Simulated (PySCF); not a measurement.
# GaAs+ (quartet): EPR parameters

Wanted: EPR parameters for GaAs+ (quartet) (`[Ga+][As]`).

Computed with PySCF 2.14.0 and routines of our own; the level stands in each step. Atoms count from 0.

## 1. The starting structure

2 atoms, charge 1, multiplicity 4; geometry from: GFN2-xTB.

## 2. Geometry optimisation at PBE0-D3(BJ)/def2-SVP

The job: settings as JSON, then the geometry in Å.

```
{"job": {"xc": "PBE0", "basis": "def2-SVP", "d3": "d3bj", "grid": 1, "maxiter": 30, "shake": 0.01, "kind": "geom"}, "charge": 1, "multiplicity": 4}
Ga     1.430490    -0.029690     0.002830
As    -1.413000     0.000870    -0.014950
```

On the command line:

```console
> OMP_NUM_THREADS=1 python heavy_run.py task.json out
```

This one command runs all jobs of the session in turn.

Log:

```text
step   0  E = -4159.37435450  max force = 0.003906
step   1  E = -4159.37481444  max force = 0.001143
step   2  E = -4159.37487336  max force = 0.000803
step   3  E = -4159.37492213  max force = 0.000443
step   4  E = -4159.37492146  max force = 0.000432
optimisation converged
```

Run time: 17 s. Hardware: 1 thread of Arm Neoverse N1, shared host; peak memory 0.31 GiB.

Step by step:

```
step  energy from step 0 (eV)  largest force component (eV/Å)
   0                   0.0000                          0.2009
   1                  -0.0125                          0.0588
   2                  -0.0141                          0.0413
   3                  -0.0154                          0.0228
   4                  -0.0154                          0.0222
```

The bond:

```
   bond  before (Å)  after (Å)  change (Å)
Ga0–As1       2.844      2.715      -0.128
```

The end geometry stands in the next job.

| at the end point | value |
| --- | --- |
| point group (found at 0.08 Å tolerance) | Cinfv |
| rotational constants (GHz, main isotopes) | 1.909, 1.909 |
| ⟨S²⟩ | 3.757 |

## 3. EPR parameters: PBE0/pcH-1 As:dyall-v2z Ga:dyall-v2z, spin–orbit

The job: settings as JSON, then the geometry in Å.

```
{"job": {"kind": "hepr", "xc": "PBE0", "basis": {"default": "pcH-1", "As": "dyall-v2z", "Ga": "dyall-v2z"}, "rel": "so"}, "charge": 1, "multiplicity": 4}
Ga     1.007016    -0.294429     0.870590
As    -0.989472     0.265592    -0.882712
```

Method: PBE0/pcH-1 As:dyall-v2z Ga:dyall-v2z EPR parameters from three collinear SCF solutions, X2C with spin-orbit coupling, screened-nuclear two-electron part, Gaussian nuclei, gas phase.

Log:

```text
spin-free SCF
coarse grid: 14752 points
cycle   1  E = -4203.8466639809  dE =  4.610e-02  |g| = 3.792e-01  |ddm| = 1.017e+00
cycle   2  E = -4203.8451490186  dE =  1.515e-03  |g| = 5.745e-01  |ddm| = 7.379e-01
cycle   3  E = -4203.8849648219  dE = -3.982e-02  |g| = 4.490e-02  |ddm| = 1.925e-01
cycle   4  E = -4203.8854757505  dE = -5.109e-04  |g| = 3.300e-02  |ddm| = 5.771e-02
cycle   5  E = -4203.8856010119  dE = -1.253e-04  |g| = 8.943e-03  |ddm| = 1.235e-02
cycle   6  E = -4203.8856211750  dE = -2.016e-05  |g| = 1.454e-03  |ddm| = 9.682e-03
cycle   7  E = -4203.8856230292  dE = -1.854e-06  |g| = 6.621e-04  |ddm| = 2.759e-03
final grid: 26368 points
cycle   8  E = -4203.8858849783  dE = -3.743e-07  |g| = 9.353e-04  |ddm| = 1.729e-03
cycle   9  E = -4203.8858849833  dE = -4.984e-09  |g| = 1.054e-03  |ddm| = 1.237e-03
cycle  10  E = -4203.8858851604  dE = -1.771e-07  |g| = 1.017e-04  |ddm| = 6.076e-04
cycle  11  E = -4203.8858851633  dE = -2.915e-09  |g| = 5.399e-05  |ddm| = 1.373e-04
converged SCF energy = -4203.8858851633
two-component SCF, magnetisation along principal axis 1
cycle   1  E = -4203.8101037577  dE = -4.204e+03  |FDS-SDF| = 2.157e+01
cycle   2  E = -4203.9734057497  dE = -1.633e-01  |FDS-SDF| = 1.021e-01
cycle   3  E = -4203.9736239625  dE = -2.182e-04  |FDS-SDF| = 5.110e-03
cycle   4  E = -4203.9736677944  dE = -4.383e-05  |FDS-SDF| = 2.948e-03
cycle   5  E = -4203.9736812887  dE = -1.349e-05  |FDS-SDF| = 2.197e-03
cycle   6  E = -4203.9736930071  dE = -1.172e-05  |FDS-SDF| = 8.569e-04
cycle   7  E = -4203.9736949389  dE = -1.932e-06  |FDS-SDF| = 5.943e-04
cycle   8  E = -4203.9736953813  dE = -4.424e-07  |FDS-SDF| = 1.506e-04
cycle   9  E = -4203.9736954853  dE = -1.040e-07  |FDS-SDF| = 5.341e-05
cycle  10  E = -4203.9736954953  dE = -9.994e-09  |FDS-SDF| = 1.458e-05
converged, E = -4203.9736954953
two-component SCF, magnetisation along principal axis 2
cycle   1  E = -4203.8101037578  dE = -4.204e+03  |FDS-SDF| = 2.157e+01
cycle   2  E = -4203.9734680805  dE = -1.634e-01  |FDS-SDF| = 1.022e-01
cycle   3  E = -4203.9737144520  dE = -2.464e-04  |FDS-SDF| = 5.430e-03
cycle   4  E = -4203.9737678908  dE = -5.344e-05  |FDS-SDF| = 3.120e-03
cycle   5  E = -4203.9737845764  dE = -1.669e-05  |FDS-SDF| = 2.411e-03
cycle   6  E = -4203.9737978225  dE = -1.325e-05  |FDS-SDF| = 8.779e-04
cycle   7  E = -4203.9737997021  dE = -1.880e-06  |FDS-SDF| = 5.993e-04
cycle   8  E = -4203.9738001759  dE = -4.739e-07  |FDS-SDF| = 1.753e-04
cycle   9  E = -4203.9738003361  dE = -1.601e-07  |FDS-SDF| = 6.378e-05
cycle  10  E = -4203.9738003523  dE = -1.627e-08  |FDS-SDF| = 1.850e-05
converged, E = -4203.9738003523
two-component SCF, magnetisation along principal axis 3
cycle   1  E = -4203.8101037576  dE = -4.204e+03  |FDS-SDF| = 2.157e+01
cycle   2  E = -4203.9734680819  dE = -1.634e-01  |FDS-SDF| = 1.022e-01
cycle   3  E = -4203.9737144540  dE = -2.464e-04  |FDS-SDF| = 5.430e-03
cycle   4  E = -4203.9737678932  dE = -5.344e-05  |FDS-SDF| = 3.120e-03
cycle   5  E = -4203.9737845789  dE = -1.669e-05  |FDS-SDF| = 2.411e-03
cycle   6  E = -4203.9737978250  dE = -1.325e-05  |FDS-SDF| = 8.779e-04
cycle   7  E = -4203.9737997047  dE = -1.880e-06  |FDS-SDF| = 5.993e-04
cycle   8  E = -4203.9738001785  dE = -4.738e-07  |FDS-SDF| = 1.753e-04
cycle   9  E = -4203.9738003386  dE = -1.601e-07  |FDS-SDF| = 6.378e-05
cycle  10  E = -4203.9738003549  dE = -1.632e-08  |FDS-SDF| = 1.850e-05
converged, E = -4203.9738003549

g tensor 1.97845 1.97845 1.99850   isotropic 1.98513

Hyperfine (MHz)
atom isotope      a_iso        A1        A2        A3
  0   69Ga      212.52     187.51     187.51     262.53
  1   75As     -149.00    -202.66    -122.17    -122.16

Field gradients (au) and densities at the nuclei (bohr^-3)
atom        Vxx        Vyy        Vzz        centre      nuclear mean
  0 Ga     0.5765     0.5767    -1.1532      26076.437      26054.046
  1 As    -0.3467    -0.3474     0.6941      32768.550      32731.355
without picture change
  0 Ga                          -1.1855                     39430.596
  1 As                           0.7141                     51338.274
```

Run time: 84 s. Hardware: 1 thread of Arm Neoverse N1, shared host; peak memory 0.7 GiB.

Key values:

```csv
quantity,value
g(iso),1.9851
```

Mulliken spin populations:

| atom | value (e) |
| --- | --- |
| Ga0 | 0.37 |
| As1 | 2.63 |

## 4. EPR parameters: PBE0/pcH-1 As:dyall-v2z Ga:dyall-v2z, spin-free

The job: settings as JSON, then the geometry in Å.

```
{"job": {"kind": "hepr", "xc": "PBE0", "basis": {"default": "pcH-1", "As": "dyall-v2z", "Ga": "dyall-v2z"}, "rel": "sf"}, "charge": 1, "multiplicity": 4}
Ga     1.007016    -0.294429     0.870590
As    -0.989472     0.265592    -0.882712
```

Level: PBE0/pcH-1 As:dyall-v2z Ga:dyall-v2z EPR parameters from three collinear SCF solutions, X2C without spin-orbit coupling, Gaussian nuclei, gas phase.

Log:

```text
spin-free SCF
coarse grid: 14752 points
cycle   1  E = -4203.8466639809  dE =  4.610e-02  |g| = 3.792e-01  |ddm| = 1.017e+00
cycle   2  E = -4203.8451490186  dE =  1.515e-03  |g| = 5.745e-01  |ddm| = 7.379e-01
cycle   3  E = -4203.8849648219  dE = -3.982e-02  |g| = 4.490e-02  |ddm| = 1.925e-01
cycle   4  E = -4203.8854757505  dE = -5.109e-04  |g| = 3.300e-02  |ddm| = 5.771e-02
cycle   5  E = -4203.8856010119  dE = -1.253e-04  |g| = 8.943e-03  |ddm| = 1.235e-02
cycle   6  E = -4203.8856211750  dE = -2.016e-05  |g| = 1.454e-03  |ddm| = 9.682e-03
cycle   7  E = -4203.8856230292  dE = -1.854e-06  |g| = 6.621e-04  |ddm| = 2.759e-03
final grid: 26368 points
cycle   8  E = -4203.8858849783  dE = -3.743e-07  |g| = 9.353e-04  |ddm| = 1.729e-03
cycle   9  E = -4203.8858849833  dE = -4.984e-09  |g| = 1.054e-03  |ddm| = 1.237e-03
cycle  10  E = -4203.8858851604  dE = -1.771e-07  |g| = 1.017e-04  |ddm| = 6.076e-04
cycle  11  E = -4203.8858851633  dE = -2.915e-09  |g| = 5.399e-05  |ddm| = 1.373e-04
converged SCF energy = -4203.8858851633
two-component SCF, magnetisation along principal axis 1
cycle   1  E = -4203.8858851634  dE = -4.204e+03  |FDS-SDF| = 7.636e-05
cycle   2  E = -4203.8858851645  dE = -1.056e-09  |FDS-SDF| = 7.606e-05
converged, E = -4203.8858851645
two-component SCF, magnetisation along principal axis 2
cycle   1  E = -4203.8858851634  dE = -4.204e+03  |FDS-SDF| = 7.636e-05
cycle   2  E = -4203.8858851645  dE = -1.021e-09  |FDS-SDF| = 7.606e-05
converged, E = -4203.8858851645
two-component SCF, magnetisation along principal axis 3
cycle   1  E = -4203.8858851634  dE = -4.204e+03  |FDS-SDF| = 7.636e-05
cycle   2  E = -4203.8858851645  dE = -1.061e-09  |FDS-SDF| = 7.606e-05
converged, E = -4203.8858851645

g tensor 2.00247 2.00253 2.00253   isotropic 2.00251

Hyperfine (MHz)
atom isotope      a_iso        A1        A2        A3
  0   69Ga      219.38     199.31     199.31     259.52
  1   75As     -128.92    -168.94    -108.92    -108.91

Field gradients (au) and densities at the nuclei (bohr^-3)
atom        Vxx        Vyy        Vzz        centre      nuclear mean
  0 Ga     0.5760     0.5763    -1.1523      26075.190      26052.799
  1 As    -0.3555    -0.3562     0.7116      32766.417      32729.223
without picture change
  0 Ga                          -1.1846                     39430.803
  1 As                           0.7317                     51338.629
```

It took 31 s on 1 thread of Arm Neoverse N1, shared host; peak memory 0.65 GiB.

Key values:

```
quantity   value
  g(iso)  2.0025
```

## 5. EPR parameters: PBE0/pcH-1 As:dyall-v2z Ga:dyall-v2z, non-relativistic

The job: settings as JSON, then the geometry in Å.

```
{"job": {"kind": "hepr", "xc": "PBE0", "basis": {"default": "pcH-1", "As": "dyall-v2z", "Ga": "dyall-v2z"}, "rel": "nr"}, "charge": 1, "multiplicity": 4}
Ga     1.007016    -0.294429     0.870590
As    -0.989472     0.265592    -0.882712
```

Method: PBE0/pcH-1 As:dyall-v2z Ga:dyall-v2z EPR parameters from three collinear SCF solutions, non-relativistic, Gaussian nuclei, gas phase.

Log:

```text
non-relativistic SCF
coarse grid: 14752 points
cycle   1  E = -4159.8254165315  dE = -2.595e+01  |g| = 1.802e+00  |ddm| = 1.109e+00
cycle   2  E = -4159.7867466456  dE =  3.867e-02  |g| = 1.276e+00  |ddm| = 8.683e-01
cycle   3  E = -4159.8954860766  dE = -1.087e-01  |g| = 5.896e-01  |ddm| = 4.294e-01
cycle   4  E = -4159.9262815237  dE = -3.080e-02  |g| = 1.131e-01  |ddm| = 1.267e-01
cycle   5  E = -4159.9273255725  dE = -1.044e-03  |g| = 8.588e-03  |ddm| = 2.243e-02
cycle   6  E = -4159.9273424865  dE = -1.691e-05  |g| = 2.499e-03  |ddm| = 1.192e-02
cycle   7  E = -4159.9273476710  dE = -5.185e-06  |g| = 8.024e-04  |ddm| = 4.586e-03
final grid: 26368 points
cycle   8  E = -4159.9273955781  dE = -5.143e-07  |g| = 1.220e-03  |ddm| = 2.607e-03
cycle   9  E = -4159.9273954117  dE =  1.664e-07  |g| = 1.980e-03  |ddm| = 1.900e-03
cycle  10  E = -4159.9273959717  dE = -5.600e-07  |g| = 1.144e-04  |ddm| = 8.644e-04
cycle  11  E = -4159.9273959858  dE = -1.405e-08  |g| = 6.135e-05  |ddm| = 2.633e-04
cycle  12  E = -4159.9273959898  dE = -3.964e-09  |g| = 3.142e-05  |ddm| = 1.402e-04
converged SCF energy = -4159.9273959898
two-component SCF, magnetisation along principal axis 1
cycle   1  E = -4159.9273959898  dE = -4.160e+03  |FDS-SDF| = 4.443e-05
cycle   2  E = -4159.9273959903  dE = -5.220e-10  |FDS-SDF| = 5.133e-05
converged, E = -4159.9273959903
two-component SCF, magnetisation along principal axis 2
cycle   1  E = -4159.9273959897  dE = -4.160e+03  |FDS-SDF| = 4.443e-05
cycle   2  E = -4159.9273959903  dE = -5.284e-10  |FDS-SDF| = 5.133e-05
converged, E = -4159.9273959903
two-component SCF, magnetisation along principal axis 3
cycle   1  E = -4159.9273959898  dE = -4.160e+03  |FDS-SDF| = 4.443e-05
cycle   2  E = -4159.9273959903  dE = -5.257e-10  |FDS-SDF| = 5.133e-05
converged, E = -4159.9273959903

Hyperfine (MHz)
atom isotope      a_iso        A1        A2        A3
  0   69Ga      219.44     199.84     199.84     258.65
  1   75As      -96.54    -136.66     -76.48     -76.47

Field gradients (au) and densities at the nuclei (bohr^-3)
atom        Vxx        Vyy        Vzz        centre      nuclear mean
  0 Ga     0.5753     0.5756    -1.1509      20183.651      20172.531
  1 As    -0.3114    -0.3120     0.6234      24448.014      24431.390
```

Run time: 23 s. Hardware: 1 thread of Arm Neoverse N1, shared host; peak memory 0.61 GiB.

## 6. Summary of results

| quantity | value |
| --- | --- |
| point group | Cinfv |
| rotational constants (main isotopes) | 1.91, 1.91 GHz |
| g(iso) (step 3, PBE0/pcH-1 As:dyall-v2z Ga:dyall-v2z, spin–orbit) | 1.9851 |
| a(iso) (step 3, PBE0/pcH-1 As:dyall-v2z Ga:dyall-v2z, spin–orbit) | 69Ga Ga0 212.5, 75As As1 -149.0 MHz |
| g(iso) (step 4, PBE0/pcH-1 As:dyall-v2z Ga:dyall-v2z, spin-free) | 2.0025 |
| a(iso) (step 4, PBE0/pcH-1 As:dyall-v2z Ga:dyall-v2z, spin-free) | 69Ga Ga0 219.4, 75As As1 -128.9 MHz |
| a(iso) (step 5, PBE0/pcH-1 As:dyall-v2z Ga:dyall-v2z, non-relativistic) | 69Ga Ga0 219.4, 75As As1 -96.5 MHz |

What this shows: The optimisation took 4 steps and gained 0.015 eV; among the close pairs (by a distance rule), Ga0–As1 changed most, from 2.844 to 2.715 Å. Without spin-orbit coupling g stays near the free electron's, so those rows hold no g shift.
